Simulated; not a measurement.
The first iterations of a band of CH₄AlCl (7 atoms, charge 0, multiplicity 1).

Computed with RKS PBE0-D4/def2-SVP.

* movable images: 7
* climbing image: yes
* spring: 5.0 eV/Å²
* optimiser: quadratic models (default)
* start path: through a guess of the saddle point
* force threshold: 0.05 eV/Å
* iteration limit: 60
* end points: relaxed

First end point:

```xyz
7
Properties=species:S:1:pos:R:3
Al 0.314 0.001 -0.043
Cl 0.509 0.006 2.063
H 1.669 -0.008 -0.858
C -1.466 0.002 -0.823
H -2.021 -0.910 -0.546
H -2.064 0.855 -0.460
H -1.431 0.054 -1.924
```

Last end point:

```xyz
7
Properties=species:S:1:pos:R:3
Al 0.254 0.047 -1.577
Cl 0.905 -0.037 1.427
H 2.164 -0.015 1.151
C -1.657 0.007 -0.986
H -1.896 -0.903 -0.405
H -1.916 0.873 -0.348
H -2.343 0.028 -1.853
```

| iteration | highest image above the first end (eV) | largest band force component (eV/Å) |
| --- | --- | --- |
| 1 | 3.797 | 4.064 |
| 2 | 3.245 | 2.211 |
| 3 | 3.079 | 1.861 |
| 4 | 2.887 | 2.222 |

Q: Does the band converge within its limit, and where does its top end?

A: The run converged. It ended after 13 iterations with the highest image 3.047 eV above the first end. Neighbouring images differ by up to 1.4 eV, so the band resolves the path poorly. A vibrational analysis at the climbing image gives one clearly imaginary mode, 792i cm⁻¹: a first-order saddle point. The orbitals stay closed-shell, which can raise the energy where a bond breaks towards radicals; this wasn't checked here.

Run time: 3.3 min on 1 thread of Arm Neoverse V1, on a shared host, peak memory 0.13 GiB.
